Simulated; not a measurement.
Input (CCSD(T)/aug-cc-pVDZ):

Input:
```yaml
crystal:
  periodic: [false, false, false]
  atoms:
    - {symbol: O, position_ang: [-1.05073224, -0.47616366, -0.00735618]}
    - {symbol: C, position_ang: [-0.07562986, 0.30382496, 0.00787443]}
    - {symbol: O, position_ang: [1.15136738, 0.07188593, -0.00312174]}
    - {symbol: H, position_ang: [-0.35130198, 1.41127208, 0.03657684]}
basis:
  gaussian:
    orbitals: aug-cc-pVDZ
total_charge: -1
magnetization: {spin_polarized: false}
correlation: {method: ccsd_t, electrons: outside_noble_gas}
output: {forces: true}
```

Output:

```
Functional definition: HF
integrals: 0.06 GiB planned
761 factors; integrals over basis functions are off by at most 6.0e-4 eV
mean field: 0.16 GiB planned
mean field evaluation 1: about -5120.0909 eV, gradient 2.9e1 eV
mean field evaluation 2: about -5120.0923 eV, gradient 2.9e1 eV
mean field evaluation 4: about -5121.9718 eV, gradient 3.0e0 eV
mean field evaluation 8: about -5121.9987 eV, gradient 2.9e-4 eV
mean field evaluation 16: about -5121.9962 eV, gradient 1.6e-1 eV
mean field -5121.99868561 eV, -188.2299798809 hartree, gradient 8.0e-7 eV, S^2 0.000000; 0 other end points of the search recorded, 0 dependent functions left out
3 core orbitals not correlated
reference -5121.99868561 eV, -188.2299798809 hartree; 9, 9 occupied and 66, 66 virtual orbitals, 761 factors
densities: 0.29 GiB planned
second order -14.76063485 eV of doubles, -0.00000000 eV of singles
coupled cluster: 0.22 GiB planned
cycle   1  -14.28743075 eV  change    4.7e-1 eV  update   1.2e-1
cycle   2  -14.74284964 eV  change   -4.6e-1 eV  update   4.0e-2
cycle   3  -14.86018735 eV  change   -1.2e-1 eV  update   2.2e-2
cycle   4  -14.85528660 eV  change    4.9e-3 eV  update   6.6e-3
cycle   5  -14.84757454 eV  change    7.7e-3 eV  update   3.5e-3
cycle   6  -14.84863708 eV  change   -1.1e-3 eV  update   1.3e-3
cycle   7  -14.84903424 eV  change   -4.0e-4 eV  update   5.5e-4
cycle   8  -14.84879867 eV  change    2.4e-4 eV  update   2.5e-4
cycle   9  -14.84873915 eV  change    6.0e-5 eV  update   8.9e-5
cycle  10  -14.84883602 eV  change   -9.7e-5 eV  update   4.0e-5
cycle  11  -14.84878771 eV  change    4.8e-5 eV  update   1.8e-5
cycle  12  -14.84878324 eV  change    4.5e-6 eV  update   6.8e-6
perturbative correction -0.58283957 eV, -0.0214189591 hartree
the calculation of the forces begins
Total energy: -5137.43030843 eV, -188.7970815594 hartree
Atom 0 at    -1.050732    -0.476164    -0.007356 Å, force    -1.097440    -0.888202    -0.017399 eV/Å
Atom 1 at    -0.075630     0.303825     0.007874 Å, force    -0.253861     1.019826     0.026431 eV/Å
Atom 2 at     1.151367     0.071886    -0.003122 Å, force     1.385792    -0.270186    -0.012624 eV/Å
Atom 3 at    -0.351302     1.411272     0.036577 Å, force    -0.034492     0.138562     0.003591 eV/Å
Dipole moment:    -0.070068     0.281480     0.007295 e Å
```
